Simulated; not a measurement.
Geometry optimisation, RKS B3LYP/6-31G* in the program.

Input file:

```yaml
crystal:
  periodic: [false, false, false]
  atoms:
    - { symbol: C, position_ang: [-1.1733, 0.64785, 0.22802] }
    - { symbol: C, position_ang: [-0.08197, -0.06365, 0.04424] }
    - { symbol: "N", position_ang: [0.16488, -1.31932, -0.40788] }
    - { symbol: O, position_ang: [1.2461, 0.62118, 0.25479] }
    - { symbol: H, position_ang: [-1.16456, 1.69862, 0.45026] }
    - { symbol: H, position_ang: [-2.1403, 0.18326, 0.17362] }
    - { symbol: H, position_ang: [-0.64583, -1.82871, -0.72822] }
    - { symbol: H, position_ang: [0.79749, -1.89537, 0.13337] }
    - { symbol: H, position_ang: [1.86994, 0.36307, -0.46025] }
    - { symbol: H, position_ang: [1.12754, 1.59308, 0.31205] }
total_charge: 1
basis:
  gaussian: { orbitals: "6-31G*" }
hamiltonian:
  xc: b3lyp
relax:
  f_tol: 0.02
  max_steps: 50
```

Launched with:

```bash
$ dft run input.yaml --threads 1 --pin off --max-ram 2048MiB --backend cpu --events-out ev --progress --plain --runs-dir out
```

Question: Where does it end, and by what steps?

Answer: The run ended unconverged. The force dipped under the threshold on the way, but the program's further checks kept it going. Limits of this set-up: the dipole of an ion depends on the origin. After 49 steps the energy has fallen by 0.505 eV; H9 moved furthest, 2.14 Å. Parted: C2–O4.

| step | energy less start (eV) | largest force component (eV/Å) | accepted |
| --- | --- | --- | --- |
| 0 | 0.0000 | 0.637 | yes |
| 2 | -0.1160 | 0.595 | yes |
| 4 | -0.1527 | 0.485 | yes |
| 6 | -0.1632 | 0.175 | yes |
| 8 | -0.1774 | 0.253 | yes |
| 10 | -0.1611 | 1.889 | no |
| 12 | -0.2498 | 0.979 | yes |
| 14 | -0.3380 | 0.956 | yes |
| 16 | -0.4026 | 1.160 | yes |
| 18 | -0.4314 | 0.593 | yes |
| 20 | -0.4432 | 0.365 | no |
| 22 | -0.4501 | 0.022 | yes |
| 24 | -0.4526 | 0.130 | yes |
| 26 | -0.4558 | 0.108 | yes |
| 28 | -0.4564 | 0.042 | yes |
| 30 | -0.4570 | 0.020 | yes |
| 32 | -0.4578 | 0.183 | yes |
| 34 | -0.4653 | 0.173 | yes |
| 36 | -0.4239 | 0.691 | no |
| 38 | -0.4920 | 0.238 | yes |
| 40 | -0.4971 | 0.049 | yes |
| 42 | -0.5030 | 0.118 | yes |
| 44 | -0.5047 | 0.035 | yes |
| 46 | -0.5047 | 0.019 | yes |
| 48 | -0.5049 | 0.022 | yes |
| 49 | -0.5049 | 0.016 | no |

```xyz
10
Properties=species:S:1:pos:R:3
C -0.909 0.299 0.154
C -0.762 -0.967 -0.005
N -0.580 -2.211 -0.167
O 1.546 1.867 0.000
H -0.013 0.966 0.108
H -1.894 0.728 0.337
H -0.619 -2.643 -1.094
H -0.386 -2.833 0.621
H 1.710 2.479 -0.736
H 1.909 2.314 0.781
```

The run took 2.1 min on 1 thread of Arm Neoverse V1, with other jobs on the host, peak memory 0.14 GiB.
